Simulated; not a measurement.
Breaking the Si1–Si2 bond in Si2H6 (SMILES [SiH3][SiH3]) (multiplicity 1 held, fragments rigid). Energies count from the point at 2.344 Å.
Geometry at that point (charge 0, multiplicity 1):
```xyz
8

Si    -1.168     0.095    -0.015
Si     1.168    -0.095     0.015
H     -1.748    -0.843    -1.007
H     -1.567     1.477    -0.380
H     -1.727    -0.222     1.322
H      1.567    -1.477     0.380
H      1.748     0.843     1.007
H      1.727     0.222    -1.322
```

Restricted levels (R-, RO-) in cc, def2 and unpolarised 6-31G sets keep to the state of the molecule at rest. U- levels take the lowest unrestricted solution at each point, which mixes spins at long bonds. Active spaces are followed from a long bond inwards. Curves can end on different states.

Frozen-core correlation.

Codes used: the program with Gaussian orbitals. Each number belongs to the level named beside it.

| level | energy at R = 7.502 Å (eV) |
|---|---|
| R-HF/cc-pV(D+d)Z | 6.690 |
| U-HF/cc-pV(D+d)Z | 2.494 |
| U-MP2/cc-pV(D+d)Z | 3.184 |
| U-SCS-MP2/cc-pV(D+d)Z | 3.198 |
| U-CCSD(T)/cc-pV(D+d)Z | 3.189 |
| CASSCF(2,2)/cc-pV(D+d)Z | ___ |
| SC-NEVPT2 on CASSCF(2,2)/cc-pV(D+d)Z | 3.119 |
| FIC-NEVPT4(SD) on CASSCF(2,2)/cc-pV(D+d)Z | 3.153 |
| FIC-MRCISD+Q on CASSCF(2,2)/cc-pV(D+d)Z | 3.177 |

Fill in the missing entries.


- CASSCF(2,2)/cc-pV(D+d)Z, energy at R = 7.502 Å (eV): 2.802

Doubts at one or more of the structures used: a restricted determinant that unrestricted orbitals would lower (R-HF/cc-pV(D+d)Z); a spin-contaminated determinant (U-HF/cc-pV(D+d)Z, U-MP2/cc-pV(D+d)Z, U-SCS-MP2/cc-pV(D+d)Z, U-CCSD(T)/cc-pV(D+d)Z).
